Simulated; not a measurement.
Two structures of C$_{3}$H$_{7}$F, closed shell, reached by relaxing down either side of one saddle point (PBE0-D4/def2-TZVP). Energies are electronic, without zero-point energy. Program: an electronic-structure code. Basis: def2-TZVPP and def2-QZVPP. Cores are frozen in the correlated methods. Extrapolation: Hartree–Fock as exp(−7.88 √X), correlation as X^−2.97. First:

```xyz
11
angstrom
F 1.4866 -0.9371 -0.2441
C 0.5293 0.0785 -0.2174
C -0.6465 -0.3586 -1.0541
H 1.0080 0.9553 -0.6692
C 0.1815 0.3621 1.2221
H 1.0762 0.6266 1.7879
H -0.5248 1.1931 1.2849
H -0.2760 -0.5165 1.6828
H -1.1137 -1.2454 -0.6194
H -1.3934 0.4371 -1.1033
H -0.3273 -0.5952 -2.0703
```

Second:

```xyz
11
angstrom
F 1.5170 -1.9502 0.7361
C 0.1650 0.6296 -0.1766
C -0.7544 -0.0647 -1.1186
H 1.0239 1.1292 -0.6214
C 0.0160 0.6779 1.1450
H 0.7189 1.2105 1.7753
H -0.8294 0.2049 1.6359
H 1.1100 -1.1085 0.7527
H -1.5827 -0.5427 -0.5934
H -1.1648 0.6431 -1.8450
H -0.2196 -0.8291 -1.6899
```

(1) Which bonds change from the first to the second?

(2) Give the saddle point's structure and its height above each. (To be estimated.)

T1 diagnostic: at most 0.019.

Answers

(1) C₃H₇F (CC(C)F) → C₃H₆ (C=CC) + HF; bonds formed: F1–H8; bonds broken: F1–C2, C5–H8.

(2) Computed: 254.2 kJ/mol above the first and 203.4 kJ/mol above the second (CCSD(T) at an estimated basis limit (MP2 extrapolated from triple and quadruple zeta, plus CCSD(T) − MP2 in triple zeta)).
```csv
atom,x (Å),y (Å),z (Å)
F1,1.2826,-1.3742,0.2009
C2,0.3448,0.3069,-0.1582
C3,-0.6790,-0.1857,-1.1013
H4,1.2470,0.7264,-0.5896
C5,0.1020,0.4934,1.2094
H6,0.7263,1.1878,1.7590
H7,-0.9068,0.3384,1.5767
H8,0.7319,-0.6402,1.1322
H9,-1.4175,-0.8054,-0.5928
H10,-1.1950,0.6926,-1.5099
H11,-0.2365,-0.7401,-1.9262
```

For scale, one of the runs: CCSD(T)/def2-TZVPP, 222 basis functions, launched by `dft run in.yaml --threads 4 --pin off --events-out ev --progress --plain --max-ram 9574MiB`. Hardware: 4 CPU threads of an Intel Xeon Platinum 8259CL, shared host. Wall time 50 s; peak host memory 3.8 GiB.
